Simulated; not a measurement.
Pulling on the B1–F2 bond in BF (multiplicity 1 held). Energies count from the point at 1.265 Å.


Signs of static correlation in cc-pVDZ, with CASSCF(10,8), from runs.

```json
[
 {"R (Å)": "1.012", "T1 of restricted CCSD": "0.012", "⟨S²⟩ of UHF": "0.000", "largest double amplitude of restricted CCSD": "0.087", "weight of the CASSCF reference in MRCISD": "0.956", "CASSCF natural occupations": "2.00 2.00 1.99 1.98 1.98 0.02 0.02 0.01"},
 {"R (Å)": "1.138", "T1 of restricted CCSD": "0.014", "⟨S²⟩ of UHF": "0.000", "largest double amplitude of restricted CCSD": "0.101", "weight of the CASSCF reference in MRCISD": "0.954", "CASSCF natural occupations": "2.00 2.00 1.99 1.98 1.98 0.02 0.02 0.01"},
 {"R (Å)": "1.265", "T1 of restricted CCSD": "0.017", "⟨S²⟩ of UHF": "0.000", "largest double amplitude of restricted CCSD": "0.112", "weight of the CASSCF reference in MRCISD": "0.951", "CASSCF natural occupations": "2.00 2.00 1.98 1.98 1.98 0.02 0.02 0.02"},
 {"R (Å)": "1.391", "T1 of restricted CCSD": "0.020", "⟨S²⟩ of UHF": "0.000", "largest double amplitude of restricted CCSD": "0.119", "weight of the CASSCF reference in MRCISD": "0.949", "CASSCF natural occupations": "2.00 2.00 1.98 1.98 1.98 0.02 0.02 0.02"},
 {"R (Å)": "1.518", "T1 of restricted CCSD": "0.023", "⟨S²⟩ of UHF": "0.019", "largest double amplitude of restricted CCSD": "0.121", "weight of the CASSCF reference in MRCISD": "0.947", "CASSCF natural occupations": "2.00 2.00 1.98 1.98 1.97 0.03 0.02 0.02"},
 {"R (Å)": "1.708", "T1 of restricted CCSD": "0.028", "⟨S²⟩ of UHF": "0.061", "largest double amplitude of restricted CCSD": "0.113", "weight of the CASSCF reference in MRCISD": "0.943", "CASSCF natural occupations": "2.00 2.00 1.98 1.98 1.97 0.03 0.02 0.02"},
 {"R (Å)": "1.897", "T1 of restricted CCSD": "0.034", "⟨S²⟩ of UHF": "0.061", "largest double amplitude of restricted CCSD": "0.090", "weight of the CASSCF reference in MRCISD": "0.940", "CASSCF natural occupations": "2.00 2.00 1.98 1.98 1.96 0.04 0.02 0.02"},
 {"R (Å)": "2.214", "T1 of restricted CCSD": "[?]", "⟨S²⟩ of UHF": "0.502", "largest double amplitude of restricted CCSD": "0.136", "weight of the CASSCF reference in MRCISD": "0.933", "CASSCF natural occupations": "2.00 2.00 1.98 1.98 1.95 0.05 0.02 0.02"},
 {"R (Å)": "2.530", "T1 of restricted CCSD": "0.060", "⟨S²⟩ of UHF": "0.856", "largest double amplitude of restricted CCSD": "0.197", "weight of the CASSCF reference in MRCISD": "0.925", "CASSCF natural occupations": "2.00 2.00 1.98 1.98 1.89 0.11 0.02 0.02"},
 {"R (Å)": "2.909", "T1 of restricted CCSD": "0.099", "⟨S²⟩ of UHF": "0.963", "largest double amplitude of restricted CCSD": "0.342", "weight of the CASSCF reference in MRCISD": "0.927", "CASSCF natural occupations": "2.00 2.00 1.99 1.99 1.66 0.34 0.01 0.01"},
 {"R (Å)": "3.415", "T1 of restricted CCSD": "[?]", "⟨S²⟩ of UHF": "0.999", "largest double amplitude of restricted CCSD": "0.696", "weight of the CASSCF reference in MRCISD": "0.930", "CASSCF natural occupations": "2.00 2.00 1.99 1.99 1.34 0.66 0.01 0.01"},
 {"R (Å)": "4.048", "T1 of restricted CCSD": "0.252", "⟨S²⟩ of UHF": "1.008", "largest double amplitude of restricted CCSD": "1.194", "weight of the CASSCF reference in MRCISD": "0.931", "CASSCF natural occupations": "2.00 2.00 1.99 1.99 1.13 0.87 0.01 0.01"},
 {"R (Å)": "5.060", "T1 of restricted CCSD": "0.295", "⟨S²⟩ of UHF": "1.009", "largest double amplitude of restricted CCSD": "1.583", "weight of the CASSCF reference in MRCISD": "0.931", "CASSCF natural occupations": "2.00 2.00 1.99 1.99 1.02 0.98 0.01 0.01"}
]
```

Problem. What belongs in the gaps?

Solution. 
- 2.214, T1 of restricted CCSD: 0.044
- 3.415, T1 of restricted CCSD: 0.176

Doubts at one or more of the structures used: a restricted determinant that unrestricted orbitals would lower (R-CCSD(T)/cc-pVDZ); T1 above 0.05 (R-CCSD(T)/cc-pVDZ, U-CCSD(T)/cc-pVDZ); other coupled-cluster roots lie near (R-CCSD(T)/cc-pVDZ); a spin-contaminated determinant (U-CCSD(T)/cc-pVDZ); the program's own flag: large difference (U-CCSD(T)/cc-pVDZ); the program's own flag: other amplitudes (U-CCSD(T)/cc-pVDZ).
